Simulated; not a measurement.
A nudged elastic band was laid between two geometries of AlH4N + H3P (10 atoms, charge 0, multiplicity 1).

Theory: RKS B3LYP-D4/def2-SVP.

* movable images: 5
* climbing image: yes
* spring: 5.0 eV/Å²
* optimiser: quadratic models (default)
* start path: through a guess of the saddle point
* force threshold: 0.03 eV/Å
* iteration limit: 60
* end points: relaxed

Initial state:

```xyz
10
Properties=species:S:1:pos:R:3
Al -0.437 0.100 -1.231
N 0.490 1.570 -0.853
H 0.342 -1.123 -1.863
H -1.999 0.126 -0.977
H 0.514 -0.090 1.559
P 0.107 -1.327 2.151
H 0.100 2.426 -0.466
H 1.491 1.682 -0.989
H 0.608 -2.111 1.064
H -1.215 -1.252 1.606
```

Final state:

```xyz
10
Properties=species:S:1:pos:R:3
Al -0.508 -0.327 -0.576
N 0.548 1.446 -0.294
H 0.216 -0.844 -1.904
H -1.986 0.275 -0.671
H 0.284 1.888 0.592
P 0.051 -1.350 1.503
H 0.375 2.125 -1.041
H 1.558 1.284 -0.257
H 0.675 -2.513 0.955
H -1.215 -1.983 1.693
```

Q: What changes between the two ends?

A: Bonds broken: H5–P6. Bonds formed: Al1–P6, N2–H5. AlH4N + H3P becomes AlH7NP.

Q: What energy profile does the band end with?

A: The forces met the threshold. The highest image is number 3 of 0 to 6, 0.81 eV above the first end and 1.51 eV above the last; the last end lies 0.71 eV below the first. Neighbouring images differ by up to 1.3 eV, so the band resolves the path poorly. A vibrational analysis at the climbing image gives one clearly imaginary mode, 1238i cm⁻¹: a first-order saddle point. The orbitals stay closed-shell, which can raise the energy where a bond breaks towards radicals; this wasn't checked here.

| image | path coordinate (Å) | energy (eV) | H5–P6 (Å) | Al1–P6 (Å) | N2–H5 (Å) |
| --- | --- | --- | --- | --- | --- |
| 0 | 0.00 | 0.00 | 1.43 | 3.71 | 2.93 |
| 1 | 0.52 | 0.03 | 1.43 | 3.48 | 2.51 |
| 2 | 1.05 | 0.25 | 1.46 | 3.11 | 2.02 |
| 3 | 1.57 | 0.81 | 1.70 | 2.76 | 1.44 |
| 4 | 2.47 | -0.46 | 2.34 | 2.42 | 1.04 |
| 5 | 3.36 | -0.69 | 3.04 | 2.38 | 1.02 |
| 6 | 4.26 | -0.71 | 3.37 | 2.38 | 1.02 |

Q: What is the geometry of the highest image?

A: 
```xyz
10
Properties=species:S:1:pos:R:3
Al -0.419 -0.243 -0.892
N 0.511 1.336 -0.394
H 0.426 -1.269 -1.748
H -1.983 -0.038 -1.002
H 0.417 0.489 0.764
P 0.081 -0.854 1.755
H 0.037 2.233 -0.288
H 1.480 1.499 -0.669
H 0.708 -1.927 1.053
H -1.258 -1.225 1.421
```

Run time: 2.5 min on 2 threads of Arm Neoverse V2, with other jobs on the host, peak memory 0.16 GiB.
